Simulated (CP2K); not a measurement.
# C2H6N2O (SMILES NC(N)=CO): a first try and a second

Wanted: energy and forces of C2H6N2O, MNDO.

The calculation is run with CP2K 2026.2.

3 further runs of the same task are left out: 1 that didn't finish, 2 set aside as unsound or not needed.

### 1 Starting point

C2H6N2O has 11 atoms, charge 0, and is taken as a singlet. SMILES: `NC(N)=CO`. Geometry: relaxed at GFN2-xTB. This is one conformer, not always the lowest.

Bond lengths: N1–C2 1.393 Å, C2–N3 1.397 Å, C2–C4 1.339 Å, C4–O5 1.396 Å, N1–H6 1.010 Å, N1–H7 1.010 Å, N3–H8 1.010 Å, N3–H9 1.008 Å, C4–H10 1.080 Å, O5–H11 0.963 Å. Some angles: N1–C2–N3 115.2°, N1–C2–C4 122.1°, N3–C2–C4 122.5°, C2–C4–O5 120.9°, C2–N1–H6 115.0°, C2–N1–H7 111.2°, C2–N3–H8 114.0°, C2–N3–H9 113.5°, C2–C4–H10 122.3°, O5–C4–H10 116.9°.

### 2 Try one

mol.inp

```
&GLOBAL
  PROJECT_NAME mol
  RUN_TYPE ENERGY_FORCE
  PRINT_LEVEL MEDIUM
&END GLOBAL
&FORCE_EVAL
  METHOD QUICKSTEP
  &DFT
    CHARGE 1
    MULTIPLICITY 1
    # Quickstep
    &QS
      METHOD MNDO
      EPS_DEFAULT 1.0E-10
      &SE
        &COULOMB
          CUTOFF [angstrom] 50
          RC_RANGE [angstrom] 0
        &END COULOMB
        &EXCHANGE
          CUTOFF [angstrom] 50
          RC_RANGE [angstrom] 0
        &END EXCHANGE
      &END SE
    &END QS
    # cluster boundary conditions
    &POISSON
      PERIODIC NONE
      POISSON_SOLVER ANALYTIC
    &END POISSON
    &SCF
      SCF_GUESS ATOMIC
      EPS_SCF 1.0E-07
      MAX_SCF 100
      ADDED_MOS 8
      &DIAGONALIZATION
        ALGORITHM STANDARD
      &END DIAGONALIZATION
      &MIXING
        METHOD DIRECT_P_MIXING
        ALPHA 0.4
      &END MIXING
    &END SCF
    &PRINT
      &MOMENTS
        PERIODIC F
        REFERENCE COM
        MAX_MOMENT 1
      &END MOMENTS
      &MO ON
        ENERGIES T
        OCCUPATION_NUMBERS T
        NDIGITS 6
        &EACH
          QS_SCF 0
        &END EACH
        ADD_LAST NUMERIC
      &END MO
      &HIRSHFELD OFF
      &END HIRSHFELD
    &END PRINT
  &END DFT
  &SUBSYS
    # box in angstrom
    &CELL
      ABC [angstrom] 13.5 11.6 14.8
      PERIODIC NONE
    &END CELL
    &COORD
      N      5.489685     6.111300     8.408775
      C      6.735855     5.689360     7.951035
      N      7.561515     5.116070     8.920575
      C      7.067995     5.726370     6.654025
      O      6.209795     6.295280     5.710875
      H      5.502925     6.602370     9.291095
      H      4.987315     6.614390     7.691305
      H      7.511915     5.568910     9.822385
      H      8.512685     4.985610     8.611985
      H      8.001235     5.325780     6.285735
      H      6.100335     5.681290     4.977615
    &END COORD
  &END SUBSYS
  &PRINT
    &FORCES ON
    &END FORCES
  &END PRINT
&END FORCE_EVAL
```

On the command line:

```sh
$ OMP_NUM_THREADS=1 cp2k.psmp -i mol.inp > mol.out 2>&1
```

Output:

```text
CP2K| version string:                                       CP2K version 2026.2
 CP2K| Input file name                                                   mol.inp

[... 33 lines left out ...]
 SEMIEMPIRICAL|                            Exchange Integral cutoff/taper values
 SEMIEMPIRICAL| Cutoff [a.u.]                                             94.486
 SEMIEMPIRICAL| Taper  [a.u.]                                             94.486
 SEMIEMPIRICAL| Range  [a.u.]                                              0.000

 *******************************************************************************
 *   ___                                                                       *
 *  /   \                                                                      *
 * [ABORT]                                                                     *
 *  \___/            Use the LSD option for an odd number of electrons         *
 *    |                                                                        *
 *  O/|                                                                        *
 * /| |                                                                        *
 * / \                                                   qs_environment.F:2033 *
 *******************************************************************************

 ===== Routine Calling Stack =====

            2 qs_init_subsys
            1 CP2K
```

It took 1.2 s on 1 thread of AMD EPYC 7R43 (Zen 3), shared host; peak memory 0.16 GiB.

### 3 What went wrong

The input was rejected.

The telling line is `\___/            Use the LSD option for an odd number of electrons`. Cause: the electron count doesn't fit the spin or reference typed: an even count needs an odd multiplicity, an odd count an even one. To mend it: charge 0 in place of 1. That is the species meant; for the charge typed, the multiplicity would have to change.

### 4 Try two

job.inp

```
&FORCE_EVAL
 METHOD Quickstep
 &DFT
  ! Quickstep
  &QS
   METHOD MNDO
   EPS_DEFAULT 1.0E-10
   &SE
    &COULOMB
     CUTOFF [angstrom] 50
     RC_RANGE [angstrom] 0
    &END COULOMB
    &EXCHANGE
     CUTOFF [angstrom] 50
     RC_RANGE [angstrom] 0
    &END EXCHANGE
   &END SE
  &END QS
  ! cluster boundary conditions
  &POISSON
   PERIODIC NONE
   POISSON_SOLVER ANALYTIC
  &END POISSON
  &SCF
   SCF_GUESS ATOMIC
   EPS_SCF 1.0E-07
   MAX_SCF 100
   ADDED_MOS 8
   &DIAGONALIZATION
    ALGORITHM STANDARD
   &END DIAGONALIZATION
   &MIXING
    METHOD DIRECT_P_MIXING
    ALPHA 0.4
   &END MIXING
  &END SCF
  ! extra output
  &PRINT
   &MOMENTS
    PERIODIC F
    REFERENCE COM
    MAX_MOMENT 1
   &END MOMENTS
   &MO ON
    ENERGIES T
    OCCUPATION_NUMBERS T
    NDIGITS 6
    &EACH
     QS_SCF 0
    &END EACH
    ADD_LAST NUMERIC
   &END MO
   &HIRSHFELD OFF
   &END HIRSHFELD
  &END PRINT
 &END DFT
 &SUBSYS
  ! vacuum box
  &CELL
   ABC 13.5 11.6 14.8
   PERIODIC NONE
  &END CELL
  &COORD
   N      5.489685     6.111300     8.408775
   C      6.735855     5.689360     7.951035
   N      7.561515     5.116070     8.920575
   C      7.067995     5.726370     6.654025
   O      6.209795     6.295280     5.710875
   H      5.502925     6.602370     9.291095
   H      4.987315     6.614390     7.691305
   H      7.511915     5.568910     9.822385
   H      8.512685     4.985610     8.611985
   H      8.001235     5.325780     6.285735
   H      6.100335     5.681290     4.977615
  &END COORD
 &END SUBSYS
 ! extra output
 &PRINT
  &FORCES ON
  &END FORCES
 &END PRINT
&END FORCE_EVAL

&GLOBAL
 PROJECT_NAME job
 RUN_TYPE ENERGY_FORCE
 PRINT_LEVEL MEDIUM
&END GLOBAL
```

On the command line:

```sh
$ OMP_NUM_THREADS=1 cp2k.psmp -i job.inp > job.out 2>&1
```

Output:

```text
CP2K| version string:                                       CP2K version 2026.2
[...]
 GLOBAL| Method name                                                        CP2K
[...]
 GLOBAL| Run type                                                   ENERGY_FORCE
[...]
                             - Atoms:                                         11
[...]
                             - Spherical basis functions:                     26
[...]
 Number of electrons:                                                         30
[...]
     1 P_Mix/Diag. 0.40E+00    0.0     0.82536512       -30.6074619734 -3.06E+01
[...]
    17 DIIS/Diag.  0.62E-07    0.0     0.00000008       -39.5927538732 -1.13E-12
  *** SCF run converged in    17 steps ***
  Core-core repulsion energy [eV]:                           2381.93498875748537
  Core Hamiltonian energy [eV]:                             -1741.83360693366103
  Two-electron integral energy [eV]:                        -3434.95001080972679
  Electronic energy [eV]:                                   -3459.30861233852420
  Total energy [eV]:                                        -1077.37362358103906
  Atomic reference energy [eV]:                              1076.19990591450505
  Heat of formation [kcal/mol]:                               -27.06657453473198
[...]
 SE_DIPOLE| Moment [Debye]         -1.46396541      -0.95240828      -0.79483376
 SE_DIPOLE| Derivative [a.u.]       0.00000000       0.00000000       0.00000000
 ENERGY| Total FORCE_EVAL ( QS ) energy [hartree]            -39.592753873172050
 FORCES| Atomic forces [hartree/bohr]
 FORCES|   Atom     x               y               z               |f|
 FORCES|      1 -3.00048399E-02  1.48522967E-03  1.08444244E-02   3.19389710E-02
 FORCES|      2 -1.30964358E-03  8.50009056E-03  1.45095747E-02   1.68669637E-02
 FORCES|      3  1.14487366E-02 -1.73988199E-02  1.94122579E-02   2.84715342E-02
 FORCES|      4 -1.33200346E-02  1.21891170E-02 -5.99071275E-02   6.25688566E-02
 FORCES|      5  2.33742030E-02 -2.33331656E-02  5.48210286E-03   3.34789999E-02
 FORCES|      6 -2.77479391E-03  3.65319330E-03 -8.60617008E-03   9.75251076E-03
 FORCES|      7 -3.88044026E-03  4.60120885E-03  1.43011624E-02   1.55161910E-02
 FORCES|      8  8.58047496E-03 -1.96268401E-03 -5.29756129E-03   1.02733069E-02
 FORCES|      9 -2.45645268E-03  4.97982495E-03  7.06501989E-03   8.98595139E-03
 FORCES|     10  9.18332304E-03 -2.41028232E-03 -9.00688365E-03   1.30868956E-02
 FORCES|     11  1.15946728E-03  9.69628746E-03  1.12032004E-02   1.48618321E-02
 FORCES| Sum    -6.38378239E-16  9.15933995E-16  2.77555756E-17
 FORCES| Total atomic force                                       1.11679552E-15
[...]
```

It took 1.2 s on 1 thread of AMD EPYC 7R43 (Zen 3), shared host; peak memory 0.18 GiB.

### 5 Outcome

Level: MNDO.

| quantity | value |
| --- | --- |
| total energy | -39.59275 Eh |
| dipole moment | 1.92 D |
| HOMO energy | -8.33 eV |
| LUMO energy | 1.19 eV |
| HOMO–LUMO gap | 9.52 eV |
| heat of formation at this unrelaxed shape | -27.1 kcal/mol |
| largest force on an atom | 3.217 eV/Å |

The largest force is 3.22 eV/Å: the shape isn't a stationary point for this species at this level.
